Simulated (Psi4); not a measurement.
# CH2BN− (SMILES [BH2-]C#N) at U-wB97X-D/heavy-aug-cc-pVTZ (density fitting)

Aim: the vertical ionisation energy of CH2BN− at U-wB97X-D/heavy-aug-cc-pVTZ (density fitting), from 2 runs. 

Program for the calculation: Psi4 1.11.

## (1) The system as given

CH2BN−: 5 atoms, total charge -1, spin state doublet. As SMILES, `[BH2-]C#N`. The shape is that of a GFN2-xTB optimisation.

Bond lengths: B1–C2 1.464 Å, C2–N3 1.188 Å, B1–H4 1.209 Å, B1–H5 1.209 Å. Angles: B1–C2–N3 179.9°, C2–B1–H4 120.8°, C2–B1–H5 120.8°, H4–B1–H5 118.3°.

## (2) The charge distribution at U-wB97X-D/heavy-aug-cc-pVTZ (density fitting)

File job.py:

```python
import psi4

psi4.set_memory('1600 MB')
psi4.set_num_threads(1)
psi4.core.set_output_file('run.log', False)

geom = psi4.geometry("""
-1 2
B     -0.479260     0.201310    -0.246440
C      0.740110    -0.310900     0.381160
N      1.729380    -0.727540     0.890010
H     -0.889380    -0.271730    -1.280950
H     -1.100840     1.108860     0.256220
no_reorient
no_com
""")

psi4.set_options({
    'basis': 'heavy-aug-cc-pVTZ',
    'reference': 'uks',
    'scf_type': 'df',
})

E, wfn = psi4.energy('wb97x-d', molecule=geom, return_wfn=True)
psi4.oeprop(wfn, 'WIBERG_LOWDIN_INDICES', 'MAYER_INDICES')
print(f'wb97x-d energy: {E:.10f} Eh')
```

Command:

```bash
python job.py
```

run.log:

```text
[...]
  Running in c1 symmetry.
[...]
  Nuclear repulsion =   46.054610857130797
[...]
  Multiplicity = 2
[...]
  Nalpha       = 11
  Nbeta        = 10
[...]
    Number of basis functions: 166
[...]
   @DF-UKS iter   1:  -118.70458013502844   -9.51185e-01   3.60697e-03 ADIIS/DIIS
[...]
   @DF-UKS iter  10:  -118.90918702546593   -2.41660e-07   4.88900e-07 DIIS
[...]
   @S^2 Observed:                7.611910599E-01
[...]
    Orbital Energies [Eh]
    ---------------------
    Alpha Occupied:
       1A    -14.220093     2A    -10.095689     3A     -6.617679
       4A     -0.779682     5A     -0.474102     6A     -0.300284
       7A     -0.255865     8A     -0.242557     9A     -0.236161
      10A     -0.181275    11A     -0.033788
    Alpha Virtual:
      12A      0.146011    13A      0.147236    14A      0.147564
      15A      0.166806    16A      0.224470    17A      0.243868
      18A      0.245608    19A      0.281830    20A      0.292942
      21A      0.298341    22A      0.315557    23A      0.316427
      24A      0.317819    25A      0.322834    26A      0.323515
[...]
  @DF-UKS Final Energy:  -118.90918702546593
   => Energetics <=
    Nuclear Repulsion Energy =             46.0546108571307968
    One-Electron Energy =                -255.1818906183715399
    Two-Electron Energy =                 102.0146826189055247
    DFT Exchange-Correlation Energy =     -11.7959473671635440
    Empirical Dispersion Energy =          -0.0006425159671642
    VV10 Nonlocal Energy =                  0.0000000000000000
    Total Energy =                       -118.9091870254659256
[...]
 Multipole Moments:
 ------------------------------------------------------------------------------------
     Multipole            Electronic (a.u.)      Nuclear  (a.u.)        Total (a.u.)
 ------------------------------------------------------------------------------------
 L = 1.  Multiply by 2.5417464519 to convert [e a0] to [Debye]
 Dipole X            :        -23.9604521           22.9786917           -0.9817603
 Dipole Y            :         10.0783334           -9.6650043            0.4133292
 Dipole Z            :        -12.3355654           11.8298745           -0.5056908
 Magnitude           :                                                    1.1791597
[...]
```

On the terminal:

```text
wb97x-d energy: -118.9091870255 Eh
```

Wall time 18 s (1 thread of Intel Xeon Platinum 8259CL at 2.50GHz (Skylake/Cascade Lake), shared host); peak memory 0.94 GiB.

## (3) Singlet neutral CH2BN at the same level

File ch2bn.xyz:

```xyz
5
CH2BN
B     -0.479260     0.201310    -0.246440
C      0.740110    -0.310900     0.381160
N      1.729380    -0.727540     0.890010
H     -0.889380    -0.271730    -1.280950
H     -1.100840     1.108860     0.256220
```

File run.py:

```python
import psi4

psi4.set_memory(1600000000)
psi4.set_num_threads(1)
psi4.set_output_file('ch2bn.out', False)

with open('ch2bn.xyz') as f:
    atoms = ''.join(f.readlines()[2:])
molecule = psi4.geometry('0 1\n' + atoms + 'no_reorient\nno_com')

psi4.set_options({
    'reference': 'uks',
    'scf_type': 'df',
})

e_tot, wfn = psi4.energy('wb97x-d/heavy-aug-cc-pVTZ', return_wfn=True)
psi4.oeprop(wfn, 'WIBERG_LOWDIN_INDICES', 'MAYER_INDICES', title='WB97X-D')
print('E =', round(e_tot, 9))
```

Command:

```bash
python run.py
```

ch2bn.out:

```text
[...]
  Running in c1 symmetry.
[...]
  Nuclear repulsion =   46.054610857130797
[...]
  Multiplicity = 1
[...]
  Nalpha       = 10
  Nbeta        = 10
[...]
    Number of basis functions: 166
[...]
   @DF-UKS iter   1:  -118.79171816135180   -1.03832e+00   2.35166e-03 ADIIS/DIIS
[...]
   @DF-UKS iter   8:  -118.86231160949457   -6.40702e-08   2.94723e-07 DIIS
[...]
   @S^2 Observed:               -7.638334409E-14
[...]
    Orbital Energies [Eh]
    ---------------------
    Alpha Occupied:
       1A    -14.481261     2A    -10.335843     3A     -6.917863
       4A     -1.019962     5A     -0.727459     6A     -0.545661
       7A     -0.502367     8A     -0.477329     9A     -0.458179
      10A     -0.420109
    Alpha Virtual:
      11A     -0.057727    12A      0.040269    13A      0.043156
      14A      0.044152    15A      0.048015    16A      0.065266
      17A      0.105568    18A      0.114591    19A      0.116070
      20A      0.137287    21A      0.138248    22A      0.146062
      23A      0.162722    24A      0.176170    25A      0.180323
[...]
  @DF-UKS Final Energy:  -118.86231160949457
   => Energetics <=
    Nuclear Repulsion Energy =             46.0546108571307968
    One-Electron Energy =                -250.1183214110984352
    Two-Electron Energy =                  96.8785838193488900
    DFT Exchange-Correlation Energy =     -11.6765423589086694
    Empirical Dispersion Energy =          -0.0006425159671642
    VV10 Nonlocal Energy =                  0.0000000000000000
    Total Energy =                       -118.8623116094945686
[...]
 Multipole Moments:
 ------------------------------------------------------------------------------------
     Multipole            Electronic (a.u.)      Nuclear  (a.u.)        Total (a.u.)
 ------------------------------------------------------------------------------------
 L = 1.  Multiply by 2.5417464519 to convert [e a0] to [Debye]
 Dipole X            :        -23.8174238           22.9786917           -0.8387321
 Dipole Y            :         10.0175755           -9.6650043            0.3525712
 Dipole Z            :        -12.2612506           11.8298745           -0.4313761
 Magnitude           :                                                    1.0069078
[...]
```

On the terminal:

```text
E = -118.862311609
```

Run time: 16 s. Hardware: 1 thread of Intel Xeon Platinum 8259CL at 2.50GHz (Skylake/Cascade Lake), shared host; peak memory 0.93 GiB.

## (4) Results

Level: U-wB97X-D/heavy-aug-cc-pVTZ (density fitting).

| quantity | value |
| --- | --- |
| doublet CH2BN−: total energy | -118.90919 Eh |
| doublet CH2BN−: HOMO energy (highest over α and β) | -0.92 eV |
| doublet CH2BN−: LUMO energy (lowest over α and β) | 3.97 eV |
| doublet CH2BN−: dispersion energy | -1.69 kJ/mol |
| doublet CH2BN−: ⟨S²⟩ | 0.761 |
| singlet neutral CH2BN: total energy | -118.86231 Eh |
| singlet neutral CH2BN: dipole moment | 2.56 D |
| singlet neutral CH2BN: HOMO energy | -11.43 eV |
| singlet neutral CH2BN: LUMO energy | -1.57 eV |
| singlet neutral CH2BN: HOMO–LUMO gap | 9.86 eV |
| singlet neutral CH2BN: dispersion energy | -1.69 kJ/mol |
| vertical ionisation energy (to the singlet neutral) | 1.276 eV |

What this shows: The vertical ionisation energy comes to 1.28 eV (29 kcal/mol). 
